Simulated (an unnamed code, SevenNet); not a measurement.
# How the formation enthalpy of antifluorite Mg₂Sn moves with the method

No measured value is used here.

```tsv
level (code)	value (eV/atom)
SevenNet-l3i5	-0.195
LDA (unnamed code)	-0.237
PBE (unnamed code)	-0.205
rVV10 (unnamed code)	-0.176
HSE06 (unnamed code)	[?]
```

Problem. Some entries are withheld; supply them.

Solution. 
- HSE06 (unnamed code), value (eV/atom): -0.276

Density-functional levels without +SOC have no spin–orbit coupling, which shifts binding energies of heavy elements. HSE06: exact exchange on metals is sensitive to the k mesh and can open a false gap. Formation is from hcp Mg and β-Sn, with static energies at 0 K. Each level is taken at its own relaxed cell, except that under HSE06 only the compound was relaxed and the elements are single-point runs. The unnamed code's density-functional and Hartree–Fock values are scalar-relativistic unless marked +SOC, with PAW data made under PBE.

Machine-learned potentials (SevenNet-l3i5) are trained on DFT data: a solid inside that data is no test of them.
